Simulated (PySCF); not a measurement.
# How the numerical set-up moves the result for AlF⁺

Which parts of the numerical set-up matter for AlF⁺? Each run edits the base script.

Computed with PySCF 2.14.0. Level: method and basis as typed in the scripts.

3 further runs of the same task are left out: 3 that didn't finish.

### Step 1. Starting geometry

AlF⁺: 2 atoms, charge 1, spin multiplicity 2.

Bond lengths: Al1–F2 1.547 Å.

### Step 2. Base script

Input file input.py:

```python
from pyscf import gto, scf, tdscf

mol = gto.M(
    atom='Al 0 0 0; F 0 0 1.547',
    basis='3-21g',
    charge=1,
    spin=1,
    symmetry=True,
    verbose=4,
)
mf = scf.UHF(mol)
mf.kernel()
td = tdscf.TDA(mf)
td.nstates = 6
td.kernel()
td.analyze()
mf.dip_moment()
print('orbital energies (hartree):', [e[max(0, n-3):n+3].round(4) for e, n in zip(mf.mo_energy, mol.nelec)])
```

Launch:

```bash
$ OMP_NUM_THREADS=1 python input.py
```

Its log is not repeated here.

Base result: E(SCF) = -339.240013 Eh, 10 cycles, ⟨S²⟩ = 0.752, excitations 5.92, 5.92, 7.76, 7.76, 8.50 eV.

The bond length is a typed value, not an optimised one. The dipole of an ion depends on the origin.

### Step 3. Def2-svp

Variant 1 changes basis set: 3-21g → def2-svp.

Changes to input.py since step 2:

```diff
@@ -4,3 +4,3 @@
     atom='Al 0 0 0; F 0 0 1.547',
-    basis='3-21g',
+    basis='def2-svp',
     charge=1,
```

Launch:

```bash
$ OMP_NUM_THREADS=1 python input.py
```

The program printed:

```text
[lines on the frontier levels of each cycle are left out]
PySCF version 2.14.0

[INPUT] verbose = 4
[INPUT] num. atoms = 2
[INPUT] num. electrons = 21
[INPUT] charge = 1
[INPUT] spin (= nelec alpha-beta = 2S) = 1
[INPUT] symmetry True subgroup None
[INPUT] Mole.unit = angstrom
[INPUT] Symbol           X                Y                Z      unit          X                Y                Z       unit  Magmom
[INPUT]  1 Al     0.000000000000   0.000000000000   0.000000000000 AA    0.000000000000   0.000000000000   0.000000000000 Bohr   0.0
[INPUT]  2 F      0.000000000000   0.000000000000   1.547000000000 AA    0.000000000000   0.000000000000   2.923406314702 Bohr   0.0

nuclear repulsion = 40.0218058678992
point group symmetry = Coov
symmetry origin: [0.         0.         1.19593895]
symmetry axis x: [1. 0. 0.]
symmetry axis y: [0. 1. 0.]
symmetry axis z: [0. 0. 1.]
num. orbitals of irrep A1 = 14
num. orbitals of irrep E1x = 7
num. orbitals of irrep E1y = 7
num. orbitals of irrep E2x = 2
num. orbitals of irrep E2y = 2
number of shells = 14
number of NR pGTOs = 60
number of NR cGTOs = 32
basis = def2-svp
ecp = {}

******** <class 'pyscf.scf.uhf_symm.SymAdaptedUHF'> ********
method = SymAdaptedUHF
initial guess = minao
damping factor = 0
level_shift factor = 0
DIIS = <class 'pyscf.scf.diis.CDIIS'>
diis_start_cycle = 1
diis_space = 8
diis_damp = 0
SCF conv_tol = 1e-09
SCF conv_tol_grad = None
SCF max_cycles = 50
direct_scf = True
direct_scf_tol = 1e-13
number electrons alpha = 11  beta = 10
Freeze 0 electrons in irreps []
    21 free electrons in irreps A1 E1x E1y E2x E2y
Set gradient conv threshold to 3.16228e-05
init E= -341.13509484936

cycle= 1 E= -340.868482024554  delta_E= 0.267  |g|= 0.356  |ddm|= 1.12
cycle= 2 E= -340.919933357817  delta_E= -0.0515  |g|= 0.231  |ddm|= 0.588
cycle= 3 E= -340.938644815672  delta_E= -0.0187  |g|= 0.0324  |ddm|= 0.16
cycle= 4 E= -340.940397638036  delta_E= -0.00175  |g|= 0.0106  |ddm|= 0.0976
cycle= 5 E= -340.940652042661  delta_E= -0.000254  |g|= 0.00362  |ddm|= 0.0375
cycle= 6 E= -340.94067629802  delta_E= -2.43e-05  |g|= 0.00118  |ddm|= 0.00986
cycle= 7 E= -340.940678477175  delta_E= -2.18e-06  |g|= 0.000329  |ddm|= 0.0034
cycle= 8 E= -340.940678661735  delta_E= -1.85e-07  |g|= 0.000107  |ddm|= 0.000868
cycle= 9 E= -340.940678684693  delta_E= -2.3e-08  |g|= 3.48e-05  |ddm|= 0.000345
cycle= 10 E= -340.940678686709  delta_E= -2.02e-09  |g|= 6.36e-06  |ddm|= 8.77e-05
cycle= 11 E= -340.940678686767  delta_E= -5.85e-11  |g|= 2.05e-06  |ddm|= 1.92e-05
Extra cycle  E= -340.940678686773  delta_E= -5.29e-12  |g|= 1.02e-06  |ddm|= 5.59e-06
converged SCF energy = -340.940678686773  <S^2> = 0.75106832  2S+1 = 2.001068

******** <class 'pyscf.tdscf.uhf.TDA'> for <class 'pyscf.scf.uhf_symm.SymAdaptedUHF'> ********
nstates = 6
deg_eia_thresh = 1.000e-03
wfnsym = None
conv_tol = 1e-05
eigh lindep = 1e-12
eigh level_shift = 0
eigh max_cycle = 100

Excitation energies (eV)
[5.70666659 5.70666659 8.69686187 8.69686187 9.01490283 9.75134003]

** Excitation energies and oscillator strengths **
Excited State   1:  E1y      5.70667 eV    217.26 nm  f=0.2218
      11a ->   13a     -0.98313
      11a ->   17a     -0.14867
Excited State   2:  E1x      5.70667 eV    217.26 nm  f=0.2218
      11a ->   12a     -0.98313
      11a ->   16a     -0.14867
Excited State   3:  E1y      8.69686 eV    142.56 nm  f=0.0271
      10b ->   11b      0.94583
      10b ->   14b      0.23916
      10b ->   15b      0.14971
Excited State   4:  E1x      8.69686 eV    142.56 nm  f=0.0271
       9b ->   11b     -0.94583
       9b ->   14b     -0.23916
       9b ->   15b     -0.14971
Excited State   5:   A1      9.01490 eV    137.53 nm  f=0.2369
      11a ->   14a     -0.95938
      11a ->   15a      0.13599
      11a ->   18a      0.18480
       8b ->   11b     -0.13763
Excited State   6:   A1      9.75134 eV    127.15 nm  f=0.0426
       9a ->   12a     -0.24779
      10a ->   13a     -0.24779
      11a ->   14a      0.10091
       8b ->   11b     -0.87516
       8b ->   14b     -0.21400
       8b ->   15b     -0.14377

** Transition electric dipole moments (AU) **
state          X           Y           Z        Dip. S.      Osc.
  1         0.0000     -1.2596      0.0000      1.5867      0.2218
  2        -1.2596      0.0000      0.0000      1.5867      0.2218
  3         0.0000     -0.3567      0.0000      0.1272      0.0271
  4         0.3567      0.0000      0.0000      0.1272      0.0271
  5         0.0000      0.0000     -1.0356      1.0724      0.2369
  6         0.0000      0.0000      0.4223      0.1783      0.0426

** Transition velocity dipole moments (imaginary part, AU) **
state          X           Y           Z        Dip. S.      Osc.
  1        -0.0000     -0.2048     -0.0000      0.0419      0.1333
  2        -0.2048     -0.0000     -0.0000      0.0419      0.1333
  3        -0.0000     -0.1030     -0.0000      0.0106      0.0221
  4         0.1030     -0.0000     -0.0000      0.0106      0.0221
  5        -0.0000     -0.0000     -0.3539      0.1253      0.2521
  6        -0.0000     -0.0000      0.1567      0.0246      0.0457

** Transition magnetic dipole moments (imaginary part, AU) **
state          X           Y           Z
  1         0.8764     -0.0000     -0.0000
  2        -0.0000     -0.8764     -0.0000
  3        -0.0605     -0.0000     -0.0000
  4        -0.0000     -0.0605     -0.0000
  5        -0.0000     -0.0000     -0.0000
  6        -0.0000     -0.0000     -0.0000

WARN: System has nonzero charge 1; the dipole moment is origin-dependent.
Location of origin: [0. 0. 0.]

Dipole moment(X, Y, Z, Debye):  0.00000,  0.00000, -2.48140
orbital energies (hartree): [array([-0.8904, -0.8904, -0.6841, -0.2069, -0.2069, -0.0952]), array([-0.9293, -0.8905, -0.8905, -0.2944, -0.1505, -0.1505])]
```

It took 1.1 s on 1 thread of Intel Xeon Platinum 8375C at 2.90GHz, shared host.

Result: E(SCF) = -340.940679 Eh (-46.2775 eV from the base), 11 cycles, ⟨S²⟩ = 0.751, excitations 5.71, 5.71, 8.70, 8.70, 9.01 eV.

Spectrum from the printed roots.

```csv
excitation energy (eV),relative intensity
5.71,100
8.70,12
9.01,53
9.75,10
```

### Step 4. 6-31g

Variant 2 changes basis set: 3-21g → 6-31g.

Changes to input.py since step 2:

```diff
@@ -4,3 +4,3 @@
     atom='Al 0 0 0; F 0 0 1.547',
-    basis='3-21g',
+    basis='6-31g',
     charge=1,
```

Launch:

```bash
$ OMP_NUM_THREADS=1 python input.py
```

The program printed:

```text
[lines on the frontier levels of each cycle are left out]
PySCF version 2.14.0

[INPUT] verbose = 4
[INPUT] num. atoms = 2
[INPUT] num. electrons = 21
[INPUT] charge = 1
[INPUT] spin (= nelec alpha-beta = 2S) = 1
[INPUT] symmetry True subgroup None
[INPUT] Mole.unit = angstrom
[INPUT] Symbol           X                Y                Z      unit          X                Y                Z       unit  Magmom
[INPUT]  1 Al     0.000000000000   0.000000000000   0.000000000000 AA    0.000000000000   0.000000000000   0.000000000000 Bohr   0.0
[INPUT]  2 F      0.000000000000   0.000000000000   1.547000000000 AA    0.000000000000   0.000000000000   2.923406314702 Bohr   0.0

nuclear repulsion = 40.0218058678992
point group symmetry = Coov
symmetry origin: [0.         0.         1.19593895]
symmetry axis x: [1. 0. 0.]
symmetry axis y: [0. 1. 0.]
symmetry axis z: [0. 0. 1.]
num. orbitals of irrep A1 = 12
num. orbitals of irrep E1x = 5
num. orbitals of irrep E1y = 5
number of shells = 12
number of NR pGTOs = 68
number of NR cGTOs = 22
basis = 6-31g
ecp = {}

******** <class 'pyscf.scf.uhf_symm.SymAdaptedUHF'> ********
method = SymAdaptedUHF
initial guess = minao
damping factor = 0
level_shift factor = 0
DIIS = <class 'pyscf.scf.diis.CDIIS'>
diis_start_cycle = 1
diis_space = 8
diis_damp = 0
SCF conv_tol = 1e-09
SCF conv_tol_grad = None
SCF max_cycles = 50
direct_scf = True
direct_scf_tol = 1e-13
number electrons alpha = 11  beta = 10
Freeze 0 electrons in irreps []
    21 free electrons in irreps A1 E1x E1y
Set gradient conv threshold to 3.16228e-05
init E= -341.299286820115

cycle= 1 E= -340.970876649137  delta_E= 0.328  |g|= 0.335  |ddm|= 0.95
cycle= 2 E= -341.017671041829  delta_E= -0.0468  |g|= 0.239  |ddm|= 0.553
cycle= 3 E= -341.036980069678  delta_E= -0.0193  |g|= 0.0278  |ddm|= 0.15
cycle= 4 E= -341.038584068251  delta_E= -0.0016  |g|= 0.00672  |ddm|= 0.121
cycle= 5 E= -341.038677823043  delta_E= -9.38e-05  |g|= 0.00244  |ddm|= 0.0276
cycle= 6 E= -341.038688046292  delta_E= -1.02e-05  |g|= 0.000981  |ddm|= 0.00693
cycle= 7 E= -341.038690044906  delta_E= -2e-06  |g|= 0.00021  |ddm|= 0.00335
cycle= 8 E= -341.03869014141  delta_E= -9.65e-08  |g|= 6.92e-05  |ddm|= 0.000759
cycle= 9 E= -341.038690150589  delta_E= -9.18e-09  |g|= 1.5e-05  |ddm|= 0.000217
cycle= 10 E= -341.0386901509  delta_E= -3.11e-10  |g|= 3.87e-06  |ddm|= 2.95e-05
Extra cycle  E= -341.038690150919  delta_E= -1.85e-11  |g|= 1.9e-06  |ddm|= 8.21e-06
converged SCF energy = -341.038690150919  <S^2> = 0.75210776  2S+1 = 2.0021067

******** <class 'pyscf.tdscf.uhf.TDA'> for <class 'pyscf.scf.uhf_symm.SymAdaptedUHF'> ********
nstates = 6
deg_eia_thresh = 1.000e-03
wfnsym = None
conv_tol = 1e-05
eigh lindep = 1e-12
eigh level_shift = 0
eigh max_cycle = 100

Excitation energies (eV)
[5.89359742 5.89359742 7.937788   7.937788   8.64594904 9.88213727]

** Excitation energies and oscillator strengths **
Excited State   1:  E1y      5.89360 eV    210.37 nm  f=0.1972
      11a ->   13a     -0.97310
      11a ->   17a     -0.17613
      10b ->   11b      0.12306
Excited State   2:  E1x      5.89360 eV    210.37 nm  f=0.1972
      11a ->   12a     -0.97310
      11a ->   16a     -0.17613
       9b ->   11b      0.12306
Excited State   3:  E1y      7.93779 eV    156.19 nm  f=0.0349
      11a ->   13a     -0.13208
      10b ->   11b     -0.93556
      10b ->   14b     -0.24484
      10b ->   18b     -0.17073
Excited State   4:  E1x      7.93779 eV    156.19 nm  f=0.0349
      11a ->   12a      0.13208
       9b ->   11b      0.93556
       9b ->   14b      0.24484
       9b ->   18b      0.17073
Excited State   5:   A1      8.64595 eV    143.40 nm  f=0.0145
       9a ->   12a     -0.21984
      10a ->   13a     -0.21984
       8b ->   11b     -0.89390
       8b ->   14b     -0.21635
       8b ->   18b     -0.14479
Excited State   6:   A1      9.88214 eV    125.46 nm  f=0.2037
       9a ->   12a      0.21840
      10a ->   13a      0.21840
      11a ->   14a      0.92166
      11a ->   18a      0.20951

** Transition electric dipole moments (AU) **
state          X           Y           Z        Dip. S.      Osc.
  1         0.0000     -1.1688      0.0000      1.3660      0.1972
  2        -1.1688      0.0000      0.0000      1.3660      0.1972
  3         0.0000     -0.4237      0.0000      0.1796      0.0349
  4         0.4237      0.0000      0.0000      0.1796      0.0349
  5         0.0000      0.0000     -0.2620      0.0686      0.0145
  6         0.0000      0.0000      0.9172      0.8413      0.2037

** Transition velocity dipole moments (imaginary part, AU) **
state          X           Y           Z        Dip. S.      Osc.
  1        -0.0000     -0.2021     -0.0000      0.0408      0.1257
  2        -0.2021     -0.0000     -0.0000      0.0408      0.1257
  3        -0.0000     -0.0793     -0.0000      0.0063      0.0144
  4         0.0793     -0.0000     -0.0000      0.0063      0.0144
  5        -0.0000     -0.0000     -0.1122      0.0126      0.0264
  6        -0.0000     -0.0000      0.3233      0.1045      0.1919

** Transition magnetic dipole moments (imaginary part, AU) **
state          X           Y           Z
  1         0.8598     -0.0000     -0.0000
  2        -0.0000     -0.8598     -0.0000
  3         0.0813     -0.0000     -0.0000
  4        -0.0000      0.0813     -0.0000
  5        -0.0000     -0.0000     -0.0000
  6        -0.0000     -0.0000     -0.0000

WARN: System has nonzero charge 1; the dipole moment is origin-dependent.
Location of origin: [0. 0. 0.]

Dipole moment(X, Y, Z, Debye):  0.00000,  0.00000, -2.97704
orbital energies (hartree): [array([-0.8804, -0.8804, -0.6971, -0.2125, -0.2125, -0.0905]), array([-0.9044, -0.8825, -0.8825, -0.3045, -0.1613, -0.1613])]
```

It took 0.84 s on 1 thread of Intel Xeon Platinum 8375C at 2.90GHz, shared host.

This run: E(SCF) = -341.038690 Eh (-48.9445 eV from the base), 10 cycles, ⟨S²⟩ = 0.752, excitations 5.89, 5.89, 7.94, 7.94, 8.65 eV.

Spectrum from the printed roots.

```
excitation energy (eV)  relative intensity
                  5.89                 100
                  7.94                  18
                  8.65                   4
                  9.88                  52
```

### Step 5. 6-311g**

Variant 3 changes basis set: 3-21g → 6-311g**.

Changes to input.py since step 2:

```diff
@@ -4,3 +4,3 @@
     atom='Al 0 0 0; F 0 0 1.547',
-    basis='3-21g',
+    basis='6-311g**',
     charge=1,
```

Launch:

```bash
$ OMP_NUM_THREADS=1 python input.py
```

The program printed:

```text
[lines on the frontier levels of each cycle are left out]
PySCF version 2.14.0

[INPUT] verbose = 4
[INPUT] num. atoms = 2
[INPUT] num. electrons = 21
[INPUT] charge = 1
[INPUT] spin (= nelec alpha-beta = 2S) = 1
[INPUT] symmetry True subgroup None
[INPUT] Mole.unit = angstrom
[INPUT] Symbol           X                Y                Z      unit          X                Y                Z       unit  Magmom
[INPUT]  1 Al     0.000000000000   0.000000000000   0.000000000000 AA    0.000000000000   0.000000000000   0.000000000000 Bohr   0.0
[INPUT]  2 F      0.000000000000   0.000000000000   1.547000000000 AA    0.000000000000   0.000000000000   2.923406314702 Bohr   0.0

nuclear repulsion = 40.0218058678992
point group symmetry = Coov
symmetry origin: [0.         0.         1.19593895]
symmetry axis x: [1. 0. 0.]
symmetry axis y: [0. 1. 0.]
symmetry axis z: [0. 0. 1.]
num. orbitals of irrep A1 = 20
num. orbitals of irrep E1x = 10
num. orbitals of irrep E1y = 10
num. orbitals of irrep E2x = 2
num. orbitals of irrep E2y = 2
number of shells = 20
number of NR pGTOs = 76
number of NR cGTOs = 44
basis = 6-311g**
ecp = {}

******** <class 'pyscf.scf.uhf_symm.SymAdaptedUHF'> ********
method = SymAdaptedUHF
initial guess = minao
damping factor = 0
level_shift factor = 0
DIIS = <class 'pyscf.scf.diis.CDIIS'>
diis_start_cycle = 1
diis_space = 8
diis_damp = 0
SCF conv_tol = 1e-09
SCF conv_tol_grad = None
SCF max_cycles = 50
direct_scf = True
direct_scf_tol = 1e-13
number electrons alpha = 11  beta = 10
Freeze 0 electrons in irreps []
    21 free electrons in irreps A1 E1x E1y E2x E2y
Set gradient conv threshold to 3.16228e-05
init E= -341.339240073031

cycle= 1 E= -341.058716510098  delta_E= 0.281  |g|= 0.366  |ddm|= 0.976
cycle= 2 E= -341.109453417192  delta_E= -0.0507  |g|= 0.252  |ddm|= 0.527
cycle= 3 E= -341.128210421853  delta_E= -0.0188  |g|= 0.0331  |ddm|= 0.13
cycle= 4 E= -341.129983266438  delta_E= -0.00177  |g|= 0.0122  |ddm|= 0.0893
cycle= 5 E= -341.130269883274  delta_E= -0.000287  |g|= 0.00461  |ddm|= 0.0345
cycle= 6 E= -341.130307421957  delta_E= -3.75e-05  |g|= 0.0016  |ddm|= 0.0111
cycle= 7 E= -341.1303110519  delta_E= -3.63e-06  |g|= 0.000644  |ddm|= 0.00302
cycle= 8 E= -341.130311701671  delta_E= -6.5e-07  |g|= 0.000181  |ddm|= 0.00146
cycle= 9 E= -341.130311761052  delta_E= -5.94e-08  |g|= 7.03e-05  |ddm|= 0.00038
cycle= 10 E= -341.130311770876  delta_E= -9.82e-09  |g|= 2.15e-05  |ddm|= 0.00018
cycle= 11 E= -341.130311771521  delta_E= -6.45e-10  |g|= 4.28e-06  |ddm|= 3.55e-05
Extra cycle  E= -341.130311771544  delta_E= -2.3e-11  |g|= 2.08e-06  |ddm|= 1.01e-05
converged SCF energy = -341.130311771544  <S^2> = 0.75118226  2S+1 = 2.0011819

******** <class 'pyscf.tdscf.uhf.TDA'> for <class 'pyscf.scf.uhf_symm.SymAdaptedUHF'> ********
nstates = 6
deg_eia_thresh = 1.000e-03
wfnsym = None
conv_tol = 1e-05
eigh lindep = 1e-12
eigh level_shift = 0
eigh max_cycle = 100

Excitation energies (eV)
[5.70803013 5.70803013 8.55239045 8.55239045 9.02726175 9.6124674 ]

** Excitation energies and oscillator strengths **
Excited State   1:  E1x      5.70803 eV    217.21 nm  f=0.2175
      11a ->   12a     -0.97378
      11a ->   15a      0.19025
Excited State   2:  E1y      5.70803 eV    217.21 nm  f=0.2175
      11a ->   13a     -0.97378
      11a ->   16a      0.19025
Excited State   3:  E1y      8.55239 eV    144.97 nm  f=0.0281
      10b ->   11b      0.94550
      10b ->   14b      0.22361
      10b ->   18b      0.18388
Excited State   4:  E1x      8.55239 eV    144.97 nm  f=0.0281
       9b ->   11b      0.94550
       9b ->   14b      0.22361
       9b ->   18b      0.18388
Excited State   5:   A1      9.02726 eV    137.34 nm  f=0.2255
      11a ->   14a     -0.91655
      11a ->   17a     -0.20792
      11a ->   18a     -0.26333
       8b ->   11b      0.18971
Excited State   6:   A1      9.61247 eV    128.98 nm  f=0.0576
       9a ->   12a     -0.25047
      10a ->   13a     -0.25047
      11a ->   14a     -0.16016
       8b ->   11b     -0.86448
       8b ->   14b     -0.20031
       8b ->   18b     -0.17021

** Transition electric dipole moments (AU) **
state          X           Y           Z        Dip. S.      Osc.
  1        -1.2470      0.0000      0.0000      1.5550      0.2175
  2         0.0000     -1.2470      0.0000      1.5550      0.2175
  3         0.0000      0.3661      0.0000      0.1340      0.0281
  4         0.3661      0.0000      0.0000      0.1340      0.0281
  5         0.0000      0.0000     -1.0097      1.0196      0.2255
  6         0.0000      0.0000     -0.4946      0.2446      0.0576

** Transition velocity dipole moments (imaginary part, AU) **
state          X           Y           Z        Dip. S.      Osc.
  1        -0.1938     -0.0000     -0.0000      0.0376      0.1194
  2        -0.0000     -0.1938     -0.0000      0.0376      0.1194
  3        -0.0000      0.0993     -0.0000      0.0099      0.0209
  4         0.0993     -0.0000     -0.0000      0.0099      0.0209
  5        -0.0000     -0.0000     -0.3304      0.1092      0.2194
  6        -0.0000     -0.0000     -0.1763      0.0311      0.0587

** Transition magnetic dipole moments (imaginary part, AU) **
state          X           Y           Z
  1        -0.0000     -0.8738     -0.0000
  2         0.8738     -0.0000     -0.0000
  3         0.0483     -0.0000     -0.0000
  4        -0.0000     -0.0483     -0.0000
  5        -0.0000     -0.0000     -0.0000
  6        -0.0000     -0.0000     -0.0000

WARN: System has nonzero charge 1; the dipole moment is origin-dependent.
Location of origin: [0. 0. 0.]

Dipole moment(X, Y, Z, Debye):  0.00000,  0.00000, -2.43844
orbital energies (hartree): [array([-0.8887, -0.8887, -0.6866, -0.2074, -0.2074, -0.1049]), array([-0.9286, -0.8886, -0.8886, -0.2946, -0.1542, -0.1542])]
```

Wall time 1.9 s (1 thread of Intel Xeon Platinum 8375C at 2.90GHz, shared host).

This run: E(SCF) = -341.130312 Eh (-51.4377 eV from the base), 11 cycles, ⟨S²⟩ = 0.751, excitations 5.71, 5.71, 8.55, 8.55, 9.03 eV.

The absorption lines that the run found.

```
excitation energy (eV)  relative intensity
                  5.71                 100
                  8.55                  13
                  9.03                  52
                  9.61                  13
```

(Part 1 of 2 ends here.)
